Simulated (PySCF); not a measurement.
Geometries of 3 isomers of C5H7Cl, from PySCF 2.14.0, PBE0-D3(BJ)/def2-SVP geometry optimisation, gas phase. One conformer each, no zero-point energy, no frequencies.

Question: Which is lowest in electronic energy at this level?
A.
```xyz
13
angstrom
Cl     2.002    2.002    0.999
C      0.797    0.930    0.394
C     -0.294    1.285   -0.291
C     -1.141    0.080   -0.584
C     -0.205   -1.104   -0.264
C      0.876   -0.542    0.674
H     -0.560    2.310   -0.553
H     -2.042    0.081    0.057
H     -1.506    0.055   -1.624
H     -0.737   -1.965    0.165
H      0.270   -1.448   -1.195
H      1.879   -0.951    0.479
H      0.659   -0.730    1.741
```
B.
```xyz
13
angstrom
C     -1.115    1.452    0.508
C     -0.426    0.355    0.143
C     -1.105   -0.958   -0.109
C      1.025    0.440   -0.014
C      1.813   -0.583   -0.371
Cl     3.521   -0.436   -0.545
H     -2.200    1.426    0.634
H     -0.611    2.405    0.689
H     -0.719   -1.741    0.565
H     -0.929   -1.304   -1.141
H     -2.189   -0.880    0.045
H      1.489    1.412    0.177
H      1.445   -1.589   -0.582
```
C.
```xyz
13
angstrom
C      1.861    1.588    0.182
C      1.852    0.743    1.407
C      0.716    0.185    2.202
C      1.779   -0.725    1.679
C      2.953    0.053    2.107
Cl     3.341    0.343    3.837
H      1.894    2.658    0.441
H      0.953    1.416   -0.416
H      2.736    1.366   -0.447
H      0.669    0.375    3.282
H     -0.254    0.152    1.694
H      1.713   -1.597    1.029
H      3.889   -0.083    1.556
```

Answer: A. That is 1-chlorocyclopentene, `ClC1=CCCC1`, 18.0 kcal/mol below the next.

```
                   SMILES                          atoms numbered as above      E (Eh)  relative (kcal/mol)  relative (kJ/mol)  dipole (D)
               ClC1=CCCC1        [Cl:1][C:2]1=[CH:3][CH2:4][CH2:5][CH2:6]1  -654.27036                  0.0                0.0        1.66
            C=C(C)/C=C/Cl      [CH2:1]=[C:2]([CH3:3])/[CH:4]=[CH:5]/[Cl:6]  -654.24175                 18.0               75.1        1.53
C[C@@]12C[C@@H]1[C@@H]2Cl  [CH3:1][C@@:2]12[CH2:3][C@@H:4]1[C@@H:5]2[Cl:6]  -654.21932                 32.0              134.0        2.95
```

As drawn, the lowest has a C=C bond outside aromatic rings, which the highest lacks; the highest has a three-membered ring and a quaternary carbon, which the lowest lacks.

Cost: 3 timed runs behind this (PBE0-D3(BJ)/def2-SVP geometry optimisation; inputs of 13 atoms) needed 22 to 29 s of wall time each, on one thread (processor not recorded).
